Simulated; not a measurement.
# C2H2S: molecular dynamics

Purpose: to follow the molecule's vibrations and see whether its bonds hold. The start is relaxed first. Runs: 150 steps of 0.5 fs under a Langevin thermostat at 2000 K; 150 steps of 1 fs under a Langevin thermostat at 100 K. SMILES of the start: C#CS.

All numbers below are computed with an electronic-structure code (UKS r2SCAN-D4/def2-SVP).

## Step 1: The system as given

Bond lengths: C1–C2 1.150 Å, C2–S3 1.660 Å, C1–H4 1.038 Å, S3–H5 1.336 Å. Angles: C1–C2–S3 177.9°, C2–C1–H4 174.8°, C2–S3–H5 99.6°.

As a file:

```xyz
5

C    -1.1642   -0.3738    0.0130
C    -0.0189   -0.2705    0.0371
S     1.6381   -0.1813    0.0761
H    -2.2014   -0.3771   -0.0342
H     1.7963    1.1291   -0.1334
```

## Step 2: Relaxing the start

input.yaml reads:

```yaml
crystal:
  periodic: [false, false, false]
  atoms:
    - { symbol: C, position_ang: [-1.1642, -0.3738, 0.013] }
    - { symbol: C, position_ang: [-0.0189, -0.2705, 0.0371] }
    - { symbol: S, position_ang: [1.6381, -0.1813, 0.0761] }
    - { symbol: H, position_ang: [-2.2014, -0.3771, -0.0342] }
    - { symbol: H, position_ang: [1.7963, 1.1291, -0.1334] }
magnetization:
  spin_polarized: true
basis:
  gaussian: { orbitals: def2-SVP }
hamiltonian:
  xc: r2scan
  dispersion: d4
relax:
  f_tol: 0.02
  max_steps: 40
```

The run is started by

```console
$ dft run input.yaml --threads 1 --pin off --max-ram 2048MiB --backend cpu --events-out ev --progress --plain --runs-dir out
```

Standard output (excerpt; [...] marks lines left out):

```text
Warning: RAYON_NUM_THREADS=1 ignored (pool sized by the plan → 1); use --threads N
[...]
Functional definition: r2SCAN
[...]
637 factors; their error is unknown
[...]
mean field -12932.18965157 eV, -475.2492039423 hartree, gradient 2.5e-5 eV, S^2 0.000000; 0 other end points of the search recorded, 0 dependent functions left out
[...]
reference -12932.18965864 eV, -475.2492042020 hartree; 15, 15 occupied and 41, 41 virtual orbitals, 637 factors
relax step   1: F+E_penalty+E_count = -12932.20776499 eV  Δ(F+E_penalty+E_count) = +0.000e0 eV  max|allowed force component| = 7.555e0 eV/Å  Δτ_max = 0.0000 Å  (32 SCF iters, accepted)
[...]
relax step   5: F+E_penalty+E_count = -12932.54585938 eV  Δ(F+E_penalty+E_count) = -4.726e-4 eV  max|allowed force component| = 7.565e-2 eV/Å  Δτ_max = 0.0250 Å  (31 SCF iters, accepted)
[...]
relax step   6: F+E_penalty+E_count = -12932.54610879 eV  Δ(F+E_penalty+E_count) = -2.494e-4 eV  max|allowed force component| = 1.256e-2 eV/Å  Δτ_max = 0.0062 Å  (32 SCF iters, accepted)
637 factors; their error is unknown
mean field -12932.52812761 eV, -475.2616427071 hartree, gradient 5.4e-5 eV, S^2 0.000000; 1 other end points of the search recorded, 0 dependent functions left out
[...]
reference -12932.52813475 eV, -475.2616429698 hartree; 15, 15 occupied and 41, 41 virtual orbitals, 637 factors
Total energy: -12932.54611594 eV, -475.2623037660 hartree
Atom 0 at    -1.209105    -0.347007     0.002180 Å, force    -0.007179     0.010925    -0.001720 eV/Å
Atom 1 at     0.002728    -0.219464     0.025559 Å, force     0.001503    -0.012560     0.001772 eV/Å
Atom 2 at     1.688861    -0.197968     0.083818 Å, force     0.003012     0.003676    -0.000399 eV/Å
Atom 3 at    -2.278923    -0.440582    -0.021426 Å, force     0.002566    -0.002751     0.000447 eV/Å
Atom 4 at     1.846339     1.131421    -0.131531 Å, force     0.000098     0.000711    -0.000100 eV/Å
Dipole moment:     0.000473     0.208243    -0.034608 e Å
```

Run time: 25 s. Hardware: 1 thread of Arm Neoverse V1, shared host; peak memory 0.14 GiB.

Step by step:

```
step  energy from step 1 (eV)  largest force component (eV/Å)
   1                   0.0000                          7.5548
   2                  -0.3254                          0.8282
   3                  -0.3332                          0.3381
   4                  -0.3376                          0.1164
   5                  -0.3381                          0.0757
   6                  -0.3383                          0.0126
```

Step 1 is the start.

After: Bond lengths: C1–C2 1.219 Å, C2–S3 1.687 Å, C1–H4 1.074 Å, S3–H5 1.356 Å. Angles: C1–C2–S3 174.7°, C2–C1–H4 179.0°, C2–S3–H5 97.1°.

## Step 3: Run 1

150 steps of 0.5 fs under a Langevin thermostat at 2000 K, from the relaxed start.

input.yaml reads:

```yaml
crystal:
  periodic: [false, false, false]
  atoms:
    - { symbol: C, position_ang: [-1.209105, -0.347007, 0.00218] }
    - { symbol: C, position_ang: [0.002728, -0.219464, 0.025559] }
    - { symbol: S, position_ang: [1.688861, -0.197968, 0.083818] }
    - { symbol: H, position_ang: [-2.278923, -0.440582, -0.021426] }
    - { symbol: H, position_ang: [1.846339, 1.131421, -0.131531] }
magnetization:
  spin_polarized: true
basis:
  gaussian: { orbitals: def2-SVP }
hamiltonian:
  xc: r2scan
  dispersion: d4
md:
  timestep: 0.5
  n_steps: 150
  ensemble: nvt_langevin
  temperature: 2000.0
  initial_velocities: maxwell_boltzmann
  seed: 169129
  friction: 0.005
```

The run is started by

```console
$ dft run input.yaml --threads 1 --pin off --max-ram 2048MiB --backend cpu --events-out ev --progress --plain --runs-dir out
```

Standard output (excerpt; [...] marks lines left out):

```text
Warning: RAYON_NUM_THREADS=1 ignored (pool sized by the plan → 1); use --threads N
[...]
Functional definition: r2SCAN
[...]
637 factors; their error is unknown
[...]
mean field -12932.52812757 eV, -475.2616427059 hartree, gradient 3.0e-5 eV, S^2 0.000000; 0 other end points of the search recorded, 0 dependent functions left out
[...]
reference -12932.52813472 eV, -475.2616429687 hartree; 15, 15 occupied and 41, 41 virtual orbitals, 637 factors
md step     0: t =     0.00 fs  T =  1600.0 K  F+E_penalty+E_count = -12932.54610876 eV  E_kin = 1.034080 eV  (33 SCF iters)
[...]
md step    19: t =     9.50 fs  T =   881.6 K  F+E_penalty+E_count = -12931.88316962 eV  E_kin = 0.569809 eV  (34 SCF iters, 3 dispersion substeps)
[...]
md step    38: t =    19.00 fs  T =   781.1 K  F+E_penalty+E_count = -12931.77109344 eV  E_kin = 0.504802 eV  (33 SCF iters, 3 dispersion substeps)
[...]
md step    57: t =    28.50 fs  T =   700.2 K  F+E_penalty+E_count = -12931.79663607 eV  E_kin = 0.452542 eV  (46 SCF iters, 3 dispersion substeps)
[...]
md step    74: t =    37.00 fs  T =  1083.3 K  F+E_penalty+E_count = -12931.79037279 eV  E_kin = 0.700155 eV  (35 SCF iters, 3 dispersion substeps)
md step    75: t =    37.50 fs  T =  1260.0 K  F+E_penalty+E_count = -12931.85287910 eV  E_kin = 0.814325 eV  (35 SCF iters, 3 dispersion substeps)
```

## Step 4: The output, continued: dynamics from the start

Output, continued (excerpt; [...] marks lines left out):

```text
md step    76: t =    38.00 fs  T =  1443.9 K  F+E_penalty+E_count = -12931.95153710 eV  E_kin = 0.933203 eV  (35 SCF iters, 3 dispersion substeps)
[...]
md step    94: t =    47.00 fs  T =  1287.1 K  F+E_penalty+E_count = -12931.64010303 eV  E_kin = 0.831868 eV  (38 SCF iters, 3 dispersion substeps)
[...]
md step   112: t =    56.00 fs  T =  1768.9 K  F+E_penalty+E_count = -12932.01094624 eV  E_kin = 1.143233 eV  (35 SCF iters, 3 dispersion substeps)
[...]
md step   130: t =    65.00 fs  T =  1240.8 K  F+E_penalty+E_count = -12931.86797144 eV  E_kin = 0.801947 eV  (38 SCF iters, 3 dispersion substeps)
[...]
md step   148: t =    74.00 fs  T =  1497.7 K  F+E_penalty+E_count = -12932.06611260 eV  E_kin = 0.967954 eV  (36 SCF iters, 3 dispersion substeps)
[...]
md step   149: t =    74.50 fs  T =  1364.9 K  F+E_penalty+E_count = -12932.01710953 eV  E_kin = 0.882156 eV  (37 SCF iters, 3 dispersion substeps)
[...]
md step   150: t =    75.00 fs  T =  1262.3 K  F+E_penalty+E_count = -12931.93599828 eV  E_kin = 0.815835 eV  (46 SCF iters, 3 dispersion substeps)
Total energy: -12931.93600521 eV, -475.2398826105 hartree
Atom 0 at    -1.242038    -0.257528     0.569832 Å, force     2.005599     0.310634     1.109420 eV/Å
Atom 1 at     0.017048    -0.176765     0.773168 Å, force    -3.961165    -0.456058    -1.798531 eV/Å
Atom 2 at     1.565535    -0.150632     0.021285 Å, force    -0.051978     0.070623     0.862341 eV/Å
Atom 3 at    -2.373250    -0.257813     0.534731 Å, force     1.854101     0.016212     0.256953 eV/Å
Atom 4 at     1.021470     0.161793    -1.162376 Å, force     0.153443     0.058590    -0.430184 eV/Å
Dipole moment:    -0.179094     0.054252    -0.316445 e Å
```

Wall time 9.1 min (1 thread of Arm Neoverse V1, shared host); peak memory 0.13 GiB.

## Step 5: What the atoms did

The trajectory, every 11 steps (energies from step 0):

```
time (fs)  T (K)  potential energy change (meV/atom)
      0.0   1600                                 0.0
      5.5    964                                77.3
     11.0    554                               183.0
     16.5    787                               142.8
     22.0    816                               157.9
     27.5    601                               159.8
     33.0   1552                                82.0
     38.5   1658                                98.5
     44.0   1389                               179.1
     49.5   1927                                85.7
     55.0   1533                               138.0
     60.5   1344                               157.8
     66.0   1413                               116.6
     71.5    768                               177.9
     75.0   1262                               122.0
```

time (fs), T (K) and a bar:
```
      0.0       1600 #####################
      3.5       1018 ########
      6.5        887 #####
     10.0        779 ###
     13.0        639 
     16.5        787 ###
     19.5        830 ####
     23.0       1076 #########
     26.0        715 ##
     29.5       1029 ########
     32.5       1379 ################
     36.0       1079 #########
     39.0       1648 ######################
     42.5       1667 ######################
     45.5       1224 #############
     49.0       1871 ###########################
     52.0       1882 ###########################
     55.5       1617 #####################
     58.5       2030 ##############################
     62.0       1024 ########
     65.0       1241 #############
     68.5       1171 ###########
     71.5        768 ###
     75.0       1262 #############
```

## Step 6: Positions and forces

Positions (Å) and forces (eV/Å):

```xyz
5
time_fs=9.5 T=882 dE=0.6629
C    -1.170   -0.346    0.144    3.042    0.412   -1.489
C     0.078   -0.250   -0.127   -7.003    0.543    0.930
S     1.636   -0.182    0.084    4.319   -2.101    0.699
H    -2.186   -0.411   -0.236    0.096   -0.197    0.218
H     2.122    1.031   -0.121   -0.454    1.344   -0.358
5
time_fs=19.0 T=781 dE=0.7750
C    -1.121   -0.341    0.224   -8.094   -0.470   -0.170
C    -0.032   -0.249   -0.223    7.272    0.940   -0.291
S     1.637   -0.167    0.099    0.491    0.414   -0.850
H    -2.153   -0.397   -0.202    0.719   -0.163    1.162
H     1.921    1.133   -0.304   -0.388   -0.722    0.148
5
time_fs=28.0 T=603 dE=0.7839
C    -1.202   -0.281    0.275    0.877   -0.430   -2.414
C    -0.017   -0.189   -0.233   -3.687   -0.841    3.276
S     1.666   -0.154    0.100   -0.745    1.585   -1.494
H    -2.349   -0.523    0.238    2.679    0.633    0.053
H     1.649    1.097   -0.542    0.875   -0.946    0.580
5
time_fs=37.5 T=1260 dE=0.6932
C    -1.237   -0.274    0.268   -9.174   -1.854    3.217
C    -0.136   -0.137   -0.056   10.165    1.193   -1.512
S     1.680   -0.128    0.076   -2.483   -0.358   -0.154
H    -2.234   -0.552    0.744    1.663    0.755   -1.247
H     1.972    0.877   -0.763   -0.171    0.265   -0.304
5
time_fs=47.0 T=1287 dE=0.9060
C    -1.348   -0.316    0.331    4.299    0.381    0.812
C    -0.063   -0.067    0.194   -5.473   -1.055   -0.088
S     1.656   -0.117    0.046   -0.868   -1.028    1.513
H    -2.400   -0.594    0.811    2.730    0.968   -1.441
H     2.098    0.613   -0.976   -0.688    0.735   -0.796
5
time_fs=56.0 T=1769 dE=0.5352
C    -1.235   -0.323    0.378   -7.958   -0.455    1.149
C    -0.089   -0.057    0.435    6.883    0.434   -1.336
S     1.617   -0.144    0.052   -0.954    0.824   -0.532
H    -2.361   -0.277    0.615    2.290   -0.252   -0.677
H     1.602    0.445   -1.246   -0.261   -0.550    1.396
5
time_fs=65.5 T=1340 dE=0.6251
C    -1.253   -0.316    0.474    1.086    1.254    0.455
C    -0.017   -0.082    0.637   -3.431   -1.378   -0.954
S     1.581   -0.152    0.031   -0.443    0.547    0.083
H    -2.380   -0.190    0.347    2.021   -0.293    0.543
H     1.041    0.336   -1.120    0.767   -0.130   -0.126
5
time_fs=75.0 T=1262 dE=0.6101
C    -1.242   -0.258    0.570    2.006    0.311    1.109
C     0.017   -0.177    0.773   -3.961   -0.456   -1.798
S     1.565   -0.151    0.021   -0.052    0.071    0.862
H    -2.373   -0.258    0.535    1.854    0.016    0.257
H     1.022    0.162   -1.162    0.153    0.059   -0.430
```

Reading of run 1. Against a set 2000 K the second half averages 1482 K with a spread of 373 K; 135 meV/atom has gone into potential energy, and a thermostat that acts over some 200 fs has not made it up in 75 fs. No bond forms or breaks.

[end of part 1 of 2]
